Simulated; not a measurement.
## Which isomer of CH3O3 gives these data?

These gas-phase data were calculated for one isomer of CH3O3 at PBE0-D3(BJ)/def2-SVP (harmonic, unscaled wavenumbers; equilibrium rotational constants with average atomic masses):

- rotational constants: 10.59, 10.59, 5.483 GHz
- all wavenumbers above 1500 cm⁻¹: 3893, 3890, 3890
- dipole moment: 1.52 D (PBE0/def2-TZVPD)

Candidates:

(1) `[O]C(O)O`, a doublet
(2) `O[C](O)O`, a doublet

Task: Assign the data to one candidate and say why.

Result: Candidate (2). 3 modes lie between 3300 and 4000 cm⁻¹, one for each O–H bond, while (1) has 2.

The same quantities for all candidates:

|  | rotational constants (GHz) | wavenumbers above 1500 cm⁻¹ | dipole (D) | E above the lowest, PBE0-D3(BJ)/def2-SVP (kcal/mol) |
| --- | --- | --- | --- | --- |
| (1) | 10.79, 10.13, 5.689 | 3877, 3854, 2748 | 1.60 | 13.1 |
| (2) | 10.59, 10.59, 5.483 | 3893, 3890, 3890 | 1.52 | 0.0 |

Harmonic stretches to hydrogen usually lie a few per cent above observed fundamentals. Each candidate is one conformer. Open shells are spin-unrestricted. Programs: an electronic-structure code.

Cost: 6 timed runs behind this (inputs of 7 atoms) needed 9 to 78 s of wall time each (median 50 s), on one thread of Arm Neoverse V2. Launch command: `dft run input.yaml --threads 1 --pin off --max-ram 2610MiB --events-out events.jsonl --progress --plain --runs-dir runs`. The hosts were shared, so the times are rough. The program was a development build.
